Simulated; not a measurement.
Born–Oppenheimer molecular dynamics of C2H (3 atoms, charge 0, multiplicity 2). It starts from a relaxed structure.

The calculation used an electronic-structure code, UKS LDA/def2-SVPD.

```yaml
ensemble: NVE (velocity Verlet)
time_step: 2.5 fs
steps_asked: 120
starting_velocities_drawn_for: 300 K
seed: 789567
```

Frames 5 fs apart, positions in Å, forces in eV/Å.

Velocities at 200.0 fs (Å/ps):

```
C -0.76 -1.27 -2.15
C 0.47 1.07 3.64
H 3.43 2.43 -17.86
```

```xyz
3
Properties=species:S:1:pos:R:3:forces:R:3 time_fs=200.0 energy_less_start_eV=0.008 T=239
C 0.623 0.889 0.455 -0.02 -0.03 -0.09
C -0.018 -0.029 -0.043 -0.01 0.00 0.16
H -0.642 -0.891 -0.266 0.03 0.03 -0.07
3
Properties=species:S:1:pos:R:3:forces:R:3 time_fs=205.0 energy_less_start_eV=0.006 T=263
C 0.622 0.885 0.445 0.50 0.71 0.33
C -0.019 -0.029 -0.025 -0.41 -0.57 -0.23
H -0.614 -0.865 -0.360 -0.09 -0.14 -0.10
3
Properties=species:S:1:pos:R:3:forces:R:3 time_fs=210.0 energy_less_start_eV=0.004 T=280
C 0.628 0.894 0.441 -0.26 -0.37 -0.17
C -0.027 -0.038 -0.011 0.07 0.10 0.01
H -0.596 -0.854 -0.471 0.19 0.27 0.16
3
Properties=species:S:1:pos:R:3:forces:R:3 time_fs=215.0 energy_less_start_eV=0.008 T=248
C 0.630 0.896 0.433 -0.23 -0.32 -0.10
C -0.033 -0.044 0.004 0.36 0.50 0.17
H -0.553 -0.807 -0.558 -0.13 -0.18 -0.07
3
Properties=species:S:1:pos:R:3:forces:R:3 time_fs=220.0 energy_less_start_eV=0.024 T=129
C 0.629 0.893 0.425 0.43 0.63 0.43
C -0.035 -0.044 0.019 -0.46 -0.70 -0.71
H -0.519 -0.772 -0.639 0.03 0.07 0.27
3
Properties=species:S:1:pos:R:3:forces:R:3 time_fs=225.0 energy_less_start_eV=0.033 T=52
C 0.635 0.900 0.424 -0.21 -0.27 0.06
C -0.042 -0.053 0.024 0.37 0.48 -0.08
H -0.495 -0.744 -0.679 -0.16 -0.21 0.02
3
Properties=species:S:1:pos:R:3:forces:R:3 time_fs=230.0 energy_less_start_eV=0.038 T=12
C 0.636 0.903 0.424 -0.40 -0.55 -0.07
C -0.044 -0.056 0.024 0.40 0.51 -0.18
H -0.496 -0.747 -0.694 0.00 0.04 0.26
3
Properties=species:S:1:pos:R:3:forces:R:3 time_fs=235.0 energy_less_start_eV=0.027 T=94
C 0.631 0.896 0.424 0.22 0.33 0.32
C -0.038 -0.048 0.022 -0.13 -0.23 -0.46
H -0.505 -0.755 -0.661 -0.08 -0.09 0.15
3
Properties=species:S:1:pos:R:3:forces:R:3 time_fs=240.0 energy_less_start_eV=0.012 T=207
C 0.630 0.894 0.429 0.15 0.22 0.21
C -0.034 -0.044 0.011 -0.02 -0.05 -0.20
H -0.534 -0.786 -0.597 -0.13 -0.17 -0.01
3
Properties=species:S:1:pos:R:3:forces:R:3 time_fs=245.0 energy_less_start_eV=0.007 T=254
C 0.630 0.896 0.438 -0.39 -0.55 -0.25
C -0.030 -0.041 -0.004 0.18 0.25 0.04
H -0.581 -0.840 -0.517 0.20 0.30 0.21
3
Properties=species:S:1:pos:R:3:forces:R:3 time_fs=250.0 energy_less_start_eV=0.001 T=295
C 0.624 0.889 0.443 0.12 0.17 0.08
C -0.023 -0.033 -0.018 0.04 0.06 0.04
H -0.601 -0.854 -0.409 -0.16 -0.23 -0.11
3
Properties=species:S:1:pos:R:3:forces:R:3 time_fs=255.0 energy_less_start_eV=0.008 T=247
C 0.621 0.885 0.450 0.45 0.64 0.27
C -0.017 -0.027 -0.034 -0.59 -0.82 -0.26
H -0.633 -0.884 -0.310 0.13 0.18 -0.02
```

Of the whole run (300 fs, mean temperature of the second half 173 K): The conserved energy stayed within 0.59 meV per atom of its start (net change 0.064 meV per atom), so the integration is sound. The temperature averaged 0.58 of the 300 K drawn at the start: a run that starts near a minimum puts about half its kinetic energy into the potential. A step of 2.5 fs is long for free X–H stretches (periods near 10 fs) and can bias their spread and the temperature. A run of 0.3 ps of so small a system gives no equilibrium averages.

Run time: 74 s on 1 thread of Arm Neoverse N1, with other jobs on the host, peak memory 0.08 GiB.
